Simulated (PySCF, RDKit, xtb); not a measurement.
# CH3NaSi: from the formula to a structure

Task: start from the formula CH3NaSi, draw up candidate structures, narrow them down in stages, and characterise the one that lies lowest at 298.15 K.

Plan: many cheap relaxations first (GFN2-xTB), then density-functional screening, relaxation at B3LYP-D4/def2-SVP, vibrations (at GFN2-xTB) and a final energy. The numbers are computed, not measured.

1 further run of the same task is left out (set aside as unsound or not needed).

## 1. Candidates

All bonding patterns within simple valence rules are listed by program: one Lewis structure each, at most two rings and one unusual centre or charged pair. O–O, O–halogen and N–halogen bonds and N–N–N chains are not drawn. That gives 13 candidates.

```csv
label,SMILES,spin
c147,[Na][C][SiH3],singlet
c297,[Na][CH]=[SiH2],singlet
c325,[CH+]1[Na-][SiH2]1,singlet
c366,[CH2]1[Na-][SiH+]1,singlet
c436,[CH][SiH2][Na],singlet
c509,[Na][C][SiH3],triplet
c608,C=[SiH][Na],singlet
c753,C[Si][Na],singlet
c785,C[Si][Na],triplet
c913,[Na][CH2][SiH],singlet
c923,[Na][CH2][SiH],triplet
c932,C=[Si+][NaH-],singlet
c949,[CH][SiH2][Na],triplet
```

Candidates are built by distance geometry, with a force field where one applies, in up to four conformers (letters a to d). 16 starts with atoms placed at random are added, to find patterns that the rules miss.

## 2. Cheap relaxation of all starts

All 33 starts are relaxed the same way. One of them, c297a (enumerated, embedded by distance geometry and UFF), in full:

File start.xyz:

```xyz
6
c297a
C     -2.154818     0.524709    -0.998568
Na    -2.360548     1.442484    -3.022171
Si    -1.442311    -0.964333    -0.804077
H     -2.530560     1.095860    -0.131036
H     -1.317294    -1.509009     0.551192
H     -0.972478    -1.695866    -1.938819
```

On the command line:

```sh
$ xtb start.xyz --gfn 2 --opt
```

What it wrote (excerpt; [...] marks lines left out):

```text
* xtb version 6.7.1
[...]
          :  # basis functions                  21          :
[...]
          :  # electrons                        12          :
[...]
          :  Hamiltonian                  GFN2-xTB          :
[...]
          :  net charge                          0          :
          :  unpaired electrons                  0          :
[...]
   *** convergence criteria satisfied after 17 iterations ***
[...]
   *** GEOMETRY OPTIMIZATION CONVERGED AFTER 8 ITERATIONS ***
[...]
   *** convergence criteria satisfied after 3 iterations ***
[...]
         ::                     SUMMARY                     ::
         :::::::::::::::::::::::::::::::::::::::::::::::::::::
         :: total energy              -5.498238316121 Eh    ::
         :: gradient norm              0.000136127363 Eh/a0 ::
         :: HOMO-LUMO gap              0.804853069018 eV    ::
         ::.................................................::
         :: SCC energy                -5.571495840100 Eh    ::
         :: -> isotropic ES            0.047273238908 Eh    ::
         :: -> anisotropic ES          0.006517048083 Eh    ::
         :: -> anisotropic XC         -0.009300969677 Eh    ::
         :: -> dispersion             -0.003162250998 Eh    ::
         :: repulsion energy           0.073257523979 Eh    ::
         :: add. restraining           0.000000000000 Eh    ::
         :: total charge               0.000000000000 e     ::
         :::::::::::::::::::::::::::::::::::::::::::::::::::::
[...]
         6        2.0000           -0.2559857              -6.9657 (HOMO)
         7        0.0000           -0.2264079              -6.1609 (LUMO)
[...]
          | TOTAL ENERGY               -5.498238316121 Eh   |
          | GRADIENT NORM               0.000136127363 Eh/α |
          | HOMO-LUMO GAP               0.804853069018 eV   |
           -------------------------------------------------
[...]
```

## 3. What the search left

33 of the 33 relaxations converged; the search merged 20 into others by its test of bonds and energy. 13 distinct structures remain:

```csv
label,start,SMILES after,spin,energy (kcal/mol),note
c740,random,[CH2]1[NaH][Si]1 ‡,singlet,0.0,
c932a,drawn,[CH2][Si][NaH] ‡,singlet,3.0,
c131,random and drawn,C=[SiH][Na],singlet,9.3,
c753a,drawn and random,C[Si][Na],singlet,12.5,
c436a,drawn and random,[Na][CH]=[SiH2],singlet,25.9,bonds changed
c785a,drawn,C[Si][Na],triplet,26.3,
c136,random,[CH]1[NaH][SiH]1 ‡,singlet,31.5,
c923a,drawn,C=[SiH][Na],triplet,48.7,bonds changed
c111,random,[CH]1[Na][Si]1.[H][H] ‡,singlet,59.5,fell apart
c949a,drawn,[CH][SiH2].[Na],triplet,66.1,loosely bound
c147a,drawn,[Na][C][SiH3],singlet,76.2,
c509a,drawn,[Na][C][SiH3],triplet,78.4,
c154,random,[C]1[NaH][Si]1.[H][H] ‡,singlet,109.1,fell apart
```

‡ marks the bonded skeleton alone, with all bonds drawn single: no Lewis structure was assigned that passes a check against the bond lengths.

GFN2-xTB has no spin polarisation, so it can't rank spin states and is rough for open shells.

## 4. Screening with a density functional

A choice of the minima (the low ones first, few conformers of a pattern, up to a cap) and the lowest that fell apart get a single point at r2SCAN-D4/def2-SVP on the tight-binding geometry, and one at HF/STO-3G for comparison. Some singlets are also tried as triplets at the same geometry (label ending in t). The first, c740:

File geometry.xyz:

```xyz
6
CH3NaSi
C      0.598862    -0.940866     0.829916
Na    -0.532127     1.292811     0.036926
Si     1.793663    -0.264341    -0.261400
H     -0.670705     2.674148    -0.742046
H     -0.041363    -1.762126     0.540943
H      0.651029    -0.788346     1.899561
```

File job.py:

```python
from pyscf import gto, dft

mol = gto.M(
    atom='geometry.xyz',
    basis='def2-svp',
    verbose=3,
    spin=0,
    max_memory=3720,
)

mf = dft.RKS(mol, xc='r2scan')
mf = mf.density_fit(auxbasis='def2-universal-jkfit')
mf.grids.level = 3
mf.conv_tol = 1e-09
mf.disp = 'd4'
mf.max_cycle = 100
mf.kernel()
if not mf.converged:
    mf = mf.newton().run(mf.mo_coeff, mf.mo_occ)

e_tot = mf.e_tot
print(f'total energy: {e_tot:.8f} hartree')
```

On the command line:

```sh
$ OMP_NUM_THREADS=2 python job.py
```

What it wrote:

```text
SCF not converged.
SCF energy = -491.27563799437
converged SCF energy = -491.275638151863
total energy: -491.27563815 hartree
```

It took 6.6 s on 2 threads of INTEL XEON PLATINUM 8581C at 2.30GHz (Emerald Rapids), shared host; peak memory 0.37 GiB.

Relative energies in kcal/mol, each column from its lowest structure that stays in one piece:

```csv
label,SMILES,spin,GFN2-xTB,HF/STO-3G,r2SCAN-D4/def2-SVP
c131,C=[SiH][Na],singlet,9.3,3.4,0.0
c785a,C[Si][Na],triplet,26.3,0.0,6.3
c436a,[Na][CH]=[SiH2],singlet,25.9,30.8,18.6
c753a,C[Si][Na],singlet,12.5,21.0,19.0
c923a,C=[SiH][Na],triplet,48.7,24.0,29.6
c111,[CH]1[Na][Si]1.[H][H] ‡,singlet,59.5,72.4,38.3
c740,[CH2]1[NaH][Si]1 ‡,singlet,0.0,65.0,62.2
c932a,[CH2][Si][NaH] ‡,singlet,3.0,75.2,63.6
c436at,[Na][CH]=[SiH2],triplet,–,–,69.2
c136,[CH]1[NaH][SiH]1 ‡,singlet,31.5,138.6,85.7
```

‡ marks the bonded skeleton alone, with all bonds drawn single: no Lewis structure was assigned that passes a check against the bond lengths.

## 5. Refinement at B3LYP-D4/def2-SVP

4 candidates are relaxed at B3LYP-D4/def2-SVP (chosen among the lowest in one piece, with other spins of them). The first, c131:

File calc.py:

```python
from pyscf import gto, dft
from pyscf.geomopt.geometric_solver import kernel as optimise

mol = gto.M(
    atom='''
C     -0.281208     0.730496     0.449464
Na     1.716763    -1.439658    -1.814307
Si    -0.527520    -0.749310    -0.467777
H     -1.923266    -1.227175    -0.252815
H      0.662829     1.261100     0.446742
H     -1.041719     1.193589     1.061222
''',
    verbose=3,
    charge=0,
    max_memory=3720,
    basis='def2-svp',
)

mf = dft.RKS(mol)
mf.xc = 'b3lyp'
mf = mf.density_fit(auxbasis='def2-universal-jkfit')
mf.max_cycle = 100
mf.disp = 'd4'
mf.conv_tol = 1e-09
mf.grids.level = 3
converged, mol_eq = optimise(mf, maxsteps=120, convergence_set='GAU')
print('converged:', converged)
print(mol_eq.tostring())

mf.reset(mol_eq)
mol = mol_eq
mf.kernel()
if not mf.converged:
    mf = mf.newton().run(mf.mo_coeff, mf.mo_occ)
e_final = mf.e_tot
print('Final energy', e_final)
```

On the command line:

```sh
$ OMP_NUM_THREADS=2 python calc.py
```

What it wrote:

```text
#|     Arguments passed to driver run_optimizer():      |#
convergence_set           GAU
maxiter                   120
----------------------------------------------------------
Custom engine selected.
Bonds will be generated from interatomic distances less than 1.20 times sum of covalent radii
Creating artificial bond to isolated atom: 2-3
18 internal coordinates being used (instead of 18 Cartesians)
Internal coordinate system (atoms numbered from 1):
Distance 1-3
Distance 1-5
Distance 1-6
Distance 2-3
Distance 3-4
Angle 3-1-6
Angle 5-1-6
Angle 1-3-4
Angle 2-3-4
Out-of-Plane 1-3-5-6
Out-of-Plane 3-1-2-4
Dihedral 5-1-3-4
Dihedral 5-1-3-2
Dihedral 6-1-3-4
Dihedral 6-1-3-2
Translation-X 1-6
Translation-Y 1-6
Translation-Z 1-6
Rotation-A 1-6
Rotation-B 1-6
Rotation-C 1-6
> ===== Optimization Info: ====
> Job type: Energy minimization
> Maximum number of optimization cycles: 120
> Initial / maximum trust radius (Angstrom): 0.100 / 0.300
> Convergence Criteria:
> Will converge when all 5 criteria are reached:
>  |Delta-E| < 1.00e-06
>  RMS-Grad  < 3.00e-04
>  Max-Grad  < 4.50e-04
>  RMS-Disp  < 1.20e-03
>  Max-Disp  < 1.80e-03
> === End Optimization Info ===

Geometry optimization cycle 1
Cartesian coordinates (Angstrom)
 Atom        New coordinates             dX        dY        dZ
   C  -0.281208   0.730496   0.449464    0.000000  0.000000  0.000000
  Na   1.716763  -1.439658  -1.814307    0.000000  0.000000  0.000000
  Si  -0.527520  -0.749310  -0.467777    0.000000  0.000000  0.000000
   H  -1.923266  -1.227175  -0.252815    0.000000  0.000000  0.000000
   H   0.662829   1.261100   0.446742    0.000000  0.000000  0.000000
   H  -1.041719   1.193589   1.061222    0.000000  0.000000  0.000000

WARN: Mole.unit (angstrom) is changed to Bohr

converged SCF energy = -491.49937741411
--------------- DFRKS_Scanner gradients ---------------
         x                y                z
0 C     0.0022873637     0.0160628219     0.0101000803
1 Na     0.0003506879     0.0006285851     0.0002907553
2 Si    -0.0086260881    -0.0093729084    -0.0030740957
3 H     0.0063984132     0.0028077916    -0.0005463168
4 H    -0.0089778647    -0.0046828387     0.0002920241
5 H     0.0085640243    -0.0054407866    -0.0070621283
----------------------------------------------
cycle 1: E = -491.499377414  dE = -491.499  norm(grad) = 0.0290194
Step    0 : Gradient = 1.185e-02/1.911e-02 (rms/max) Energy = -491.4993774141
Hessian Eigenvalues: 2.30000e-02 2.30000e-02 2.78033e-02 ... 2.96921e-01 3.56417e-01 3.59563e-01

Geometry optimization cycle 2
Cartesian coordinates (Angstrom)
 Atom        New coordinates             dX        dY        dZ
   C  -0.289311   0.735968   0.456486   -0.008103  0.005472  0.007022
  Na   1.710408  -1.483805  -1.841929   -0.006355 -0.044147 -0.027622
  Si  -0.496502  -0.730956  -0.467276    0.031018  0.018354  0.000501
   H  -1.909342  -1.228413  -0.259380    0.013924 -0.001238 -0.006565
   H   0.663671   1.281259   0.459836    0.000842  0.020159  0.013094
   H  -1.072825   1.194820   1.074771   -0.031106  0.001231  0.013549
converged SCF energy = -491.500093816273
--------------- DFRKS_Scanner gradients ---------------
         x                y                z
0 C    -0.0001818611     0.0009151620     0.0006843868
1 Na    -0.0000023551     0.0005721676     0.0003906311
2 Si     0.0003253778    -0.0020548084    -0.0015394565
3 H     0.0001431608     0.0012914991     0.0008277569
4 H     0.0004654094    -0.0005311148    -0.0005449412
5 H    -0.0007635400    -0.0001967463     0.0001556999
----------------------------------------------
cycle 2: E = -491.500093816  dE = -0.000716402  norm(grad) = 0.00351173
Step    1 : Displace = 3.206e-02/5.253e-02 (rms/max) Trust = 1.000e-01 (=) Grad = 1.434e-03/2.588e-03 (rms/max) E (change) = -491.5000938163 (-7.164e-04) Quality = 1.059
Hessian Eigenvalues: 2.29998e-02 2.30000e-02 2.78032e-02 ... 2.97889e-01 3.57134e-01 3.96249e-01

Geometry optimization cycle 3
Cartesian coordinates (Angstrom)
 Atom        New coordinates             dX        dY        dZ
   C  -0.289099   0.744183   0.462456    0.000212  0.008215  0.005970
  Na   1.698004  -1.519659  -1.861415   -0.012405 -0.035853 -0.019486
  Si  -0.481379  -0.720052  -0.465372    0.015122  0.010904  0.001904
   H  -1.893193  -1.236862  -0.271227    0.016149 -0.008448 -0.011847
   H   0.654448   1.307935   0.481936   -0.009223  0.026676  0.022100
   H  -1.081716   1.193572   1.077899   -0.008891 -0.001248  0.003127
converged SCF energy = -491.500200932182
--------------- DFRKS_Scanner gradients ---------------
         x                y                z
0 C     0.0000383036    -0.0011709715    -0.0008250956
1 Na    -0.0001385119     0.0004749759     0.0003770896
2 Si     0.0007885277    -0.0009053280    -0.0009428261
3 H    -0.0007907861     0.0004514809     0.0006101789
4 H     0.0008237823     0.0007652127     0.0001967594
5 H    -0.0007487518     0.0003859837     0.0005503528
----------------------------------------------
cycle 3: E = -491.500200932  dE = -0.000107116  norm(grad) = 0.00287882
Step    2 : Displace = 2.621e-02/4.300e-02 (rms/max) Trust = 1.414e-01 (+) Grad = 1.175e-03/1.527e-03 (rms/max) E (change) = -491.5002009322 (-1.071e-04) Quality = 1.446
Hessian Eigenvalues: 2.29970e-02 2.30004e-02 2.77591e-02 ... 2.97939e-01 3.61556e-01 4.00902e-01

Geometry optimization cycle 4
Cartesian coordinates (Angstrom)
 Atom        New coordinates             dX        dY        dZ
   C  -0.297354   0.763494   0.480230   -0.008255  0.019310  0.017774
  Na   1.673528  -1.589603  -1.898974   -0.024476 -0.069944 -0.037559
  Si  -0.447589  -0.694833  -0.459776    0.033791  0.025219  0.005596
   H  -1.850190  -1.249807  -0.295799    0.043003 -0.012945 -0.024572
   H   0.635684   1.342825   0.514250   -0.018764  0.034890  0.032314
   H  -1.102956   1.197073   1.089777   -0.021240  0.003501  0.011879
converged SCF energy = -491.500303376481
--------------- DFRKS_Scanner gradients ---------------
         x                y                z
0 C    -0.0003067572    -0.0020449623    -0.0012753981
1 Na    -0.0003198644     0.0001936517     0.0002539178
2 Si     0.0013230051     0.0004708292    -0.0002215866
3 H    -0.0008126121    -0.0000850498     0.0002412741
4 H     0.0005309023     0.0007523814     0.0002895396
5 H    -0.0004397891     0.0007568444     0.0006840196
----------------------------------------------
cycle 4: E = -491.500303376  dE = -0.000102444  norm(grad) = 0.00331959
Step    3 : Displace = 5.049e-02/8.419e-02 (rms/max) Trust = 2.000e-01 (+) Grad = 1.355e-03/2.430e-03 (rms/max) E (change) = -491.5003033765 (-1.024e-04) Quality = 1.123
Hessian Eigenvalues: 2.29596e-02 2.30003e-02 2.46504e-02 ... 2.99759e-01 3.61573e-01 3.85975e-01

Geometry optimization cycle 5
Cartesian coordinates (Angstrom)
 Atom        New coordinates             dX        dY        dZ
   C  -0.298621   0.767737   0.484538   -0.001267  0.004243  0.004307
  Na   1.669886  -1.600656  -1.904408   -0.003642 -0.011054 -0.005434
  Si  -0.443742  -0.690866  -0.457200    0.003847  0.003968  0.002577
   H  -1.841892  -1.254122  -0.300919    0.008298 -0.004316 -0.005120
   H   0.633676   1.346202   0.518436   -0.002008  0.003377  0.004186
   H  -1.105961   1.197691   1.091934   -0.003005  0.000618  0.002156
converged SCF energy = -491.500316534218
--------------- DFRKS_Scanner gradients ---------------
         x                y                z
0 C    -0.0001863685    -0.0006316778    -0.0003553938
1 Na    -0.0002279552     0.0000943356     0.0001482794
2 Si     0.0004558789     0.0001006486    -0.0001366135
3 H    -0.0002019746    -0.0000925622    -0.0000006688
4 H     0.0000987376     0.0002744312     0.0001327552
5 H     0.0000414856     0.0003042208     0.0001849309
----------------------------------------------
cycle 5: E = -491.500316534  dE = -1.31577e-05  norm(grad) = 0.00107705
Step    4 : Displace = 8.136e-03/1.293e-02 (rms/max) Trust = 2.828e-01 (+) Grad = 4.397e-04/7.484e-04 (rms/max) E (change) = -491.5003165342 (-1.316e-05) Quality = 1.221
Hessian Eigenvalues: 2.28748e-02 2.29992e-02 2.56494e-02 ... 3.02192e-01 3.59604e-01 3.73820e-01

Geometry optimization cycle 6
Cartesian coordinates (Angstrom)
 Atom        New coordinates             dX        dY        dZ
   C  -0.298615   0.768050   0.485681    0.000006  0.000314  0.001143
  Na   1.670863  -1.602726  -1.905353    0.000977 -0.002070 -0.000944
  Si  -0.443308  -0.690930  -0.455974    0.000434 -0.000064  0.001225
   H  -1.840502  -1.254383  -0.300456    0.001389 -0.000261  0.000464
   H   0.633840   1.345384   0.518937    0.000163 -0.000818  0.000501
   H  -1.107100   1.196219   1.091980   -0.001139 -0.001473  0.000046
converged SCF energy = -491.500318801626
--------------- DFRKS_Scanner gradients ---------------
         x                y                z
0 C    -0.0000943476    -0.0000226768     0.0000211208
1 Na    -0.0001170885     0.0000470024     0.0000709964
2 Si     0.0000688797    -0.0000322916    -0.0000741667
3 H     0.0000507137    -0.0000019266    -0.0000360362
4 H    -0.0000433683     0.0000077042     0.0000091886
5 H     0.0001155942     0.0000519491    -0.0000176386
----------------------------------------------
cycle 6: E = -491.500318802  dE = -2.26741e-06  norm(grad) = 0.000253732
Step    5 : Displace = 1.349e-03/2.123e-03 (rms/max) Trust = 3.000e-01 (+) Grad = 1.036e-04/1.448e-04 (rms/max) E (change) = -491.5003188016 (-2.267e-06) Quality = 1.185
Hessian Eigenvalues: 2.25816e-02 2.29992e-02 2.55304e-02 ... 3.02227e-01 3.60866e-01 4.01638e-01

Geometry optimization cycle 7
Cartesian coordinates (Angstrom)
 Atom        New coordinates             dX        dY        dZ
   C  -0.298215   0.767542   0.486211    0.000400 -0.000509  0.000530
  Na   1.672013  -1.604281  -1.905861    0.001150 -0.001554 -0.000509
  Si  -0.442727  -0.691674  -0.455188    0.000580 -0.000744  0.000786
   H  -1.840084  -1.254507  -0.299417    0.000418 -0.000124  0.001038
   H   0.633980   1.345135   0.519852    0.000140 -0.000249  0.000916
   H  -1.107824   1.194506   1.091856   -0.000724 -0.001712 -0.000123
converged SCF energy = -491.500319250134
--------------- DFRKS_Scanner gradients ---------------
         x                y                z
0 C    -0.0000181356     0.0000955909     0.0000694382
1 Na    -0.0000426425     0.0000193689     0.0000216366
2 Si    -0.0000322734    -0.0000337021    -0.0000315603
3 H     0.0000605766     0.0000208314    -0.0000251693
4 H    -0.0000406776    -0.0000352059    -0.0000194928
5 H     0.0000537165    -0.0000170399    -0.0000412368
----------------------------------------------
cycle 7: E = -491.50031925  dE = -4.48508e-07  norm(grad) = 0.000181688
Step    6 : Displace = 9.880e-04/1.498e-03 (rms/max) Trust = 3.000e-01 (=) Grad = 7.417e-05/1.195e-04 (rms/max) E (change) = -491.5003192501 (-4.485e-07) Quality = 1.080
Hessian Eigenvalues: 2.25816e-02 2.29992e-02 2.55304e-02 ... 3.02227e-01 3.60866e-01 4.01638e-01
Converged! =D

converged: True
C          -0.29821488        0.76754173        0.48621067
Na          1.67201326       -1.60428061       -1.90586128
Si         -0.44272732       -0.69167419       -0.45518828
H          -1.84008417       -1.25450715       -0.29941720
H           0.63397967        1.34513517        0.51985224
H          -1.10782365        1.19450605        1.09185608
converged SCF energy = -491.50031925014
Final energy -491.50031925013957
```

Wall time 13 s (2 threads of INTEL XEON PLATINUM 8581C at 2.30GHz (Emerald Rapids), shared host); peak memory 0.63 GiB.

Energy change by step (eV): 0.0000, -0.0195, -0.0224, -0.0252, -0.0256, -0.0256, -0.0256.

After the run. Bond lengths: C1–Si3 1.743 Å, Na2–Si3 2.722 Å, Si3–H4 1.514 Å, C1–H5 1.097 Å, C1–H6 1.098 Å. Angles: C1–Si3–Na2 120.3°, C1–Si3–H4 109.4°, Na2–Si3–H4 130.3°, Si3–C1–H5 121.9°, Si3–C1–H6 124.2°, H5–C1–H6 113.9°.

(Part 1 of 3 ends here.)
